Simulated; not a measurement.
Input:

Input:
```yaml
crystal:
  periodic: [false, false, false]
  atoms:
    - {symbol: C, position_ang: [-0.15861997, -0.44840327, 0.84420222]}
    - {symbol: N, position_ang: [-0.05110176, 0.87639105, 0.02017386]}
    - {symbol: C, position_ang: [-0.06304151, -0.43537575, -0.65724438]}
    - {symbol: H, position_ang: [0.92160219, 1.19925050, -0.01676903]}
    - {symbol: H, position_ang: [-0.95121643, -0.63771648, -1.26523745]}
    - {symbol: H, position_ang: [0.86217217, -0.68803607, 1.21639129]}
    - {symbol: H, position_ang: [0.85512331, -0.70556113, -1.19734895]}
basis:
  gaussian:
    orbitals: aug-cc-pVDZ
total_charge: -1
magnetization: {spin_polarized: false}
correlation: {method: ccsd_t, electrons: outside_noble_gas}
output: {forces: true}
```

Task: Which total energy does the run end on?

Result: -132.91144 Eh (CCSD(T)/aug-cc-pVDZ). The basis has 105 functions. The run takes around 60 core-seconds (rough).

It need not be the lowest isomer of its formula. Whether it binds its extra electron was not tested at this geometry.
